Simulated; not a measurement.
Born–Oppenheimer molecular dynamics of BFH₃N (6 atoms, charge 0, multiplicity 1). It starts from a relaxed structure.

Theory: RKS PBE-D4/def2-SVP.

```
ensemble                      : NVE (Milne-controlled integrator)
time step                     : 0.5 fs
steps asked                   : 500
starting velocities drawn for : 400 K
masses                        : H 10 u
seed                          : 285751
```

First frame:

```xyz
6
Properties=species:S:1:pos:R:3
B -0.067 -0.015 -0.033
H 0.000 -0.452 1.101
F 1.048 0.467 -0.619
N -1.276 -0.003 -0.740
H -2.145 -0.355 -0.343
H -1.361 0.358 -1.692
```

(1) What does the run give?

(2) What happens to the structure?

(3) How do temperature and energy run in time?

Results:

(1) All steps were run.

```yaml
steps_done: 500
time_covered: 250 fs
mean_temperature_over_the_second_half: 213 K
spread_of_the_potential_energy_over_the_second_half: 5.8 meV per atom
mean_potential_energy_of_the_second_half_above_the_start: 16.1 meV per atom
```

The conserved energy stayed within 0.0029 meV per atom of its start (net change -0.0012 meV per atom), so the integration is sound. Over the second half the temperature averaged 0.53 of the 400 K drawn at the start: a run that starts near a minimum puts about half its kinetic energy into the potential. A run of 0.25 ps of so small a system gives no equilibrium averages.

(2) The same pairs are bonded in the first frame and the last. Pairs count as bonded within 1.25 times the sum of covalent radii (0.12 Å more for H–H). This is one draw of velocities; another would differ in detail.

(3) 
```csv
time (fs),T (K),potential energy less start (eV),conserved less start (meV/atom)
0,400,0.000,0.00
8,228,0.089,0.00
16,162,0.123,0.00
24,188,0.110,0.00
32,151,0.129,0.00
40,161,0.124,0.00
48,91,0.160,0.00
56,163,0.123,0.00
64,285,0.059,0.00
72,274,0.065,0.00
80,238,0.084,0.00
88,260,0.072,0.00
96,218,0.094,0.00
104,156,0.126,0.00
112,77,0.167,0.00
120,79,0.166,0.00
128,254,0.075,0.00
136,190,0.109,0.00
144,180,0.114,0.00
152,271,0.067,0.00
160,313,0.045,0.00
168,331,0.036,0.00
176,130,0.140,0.00
184,120,0.145,0.00
192,162,0.123,0.00
200,150,0.129,0.00
208,157,0.126,0.00
216,179,0.114,0.00
224,290,0.057,0.00
232,302,0.051,0.00
240,242,0.082,0.00
248,185,0.111,0.00
```

Time of the run: 7.8 min on 1 thread of Arm Neoverse V1, with other jobs on the host, peak memory 0.094 GiB.
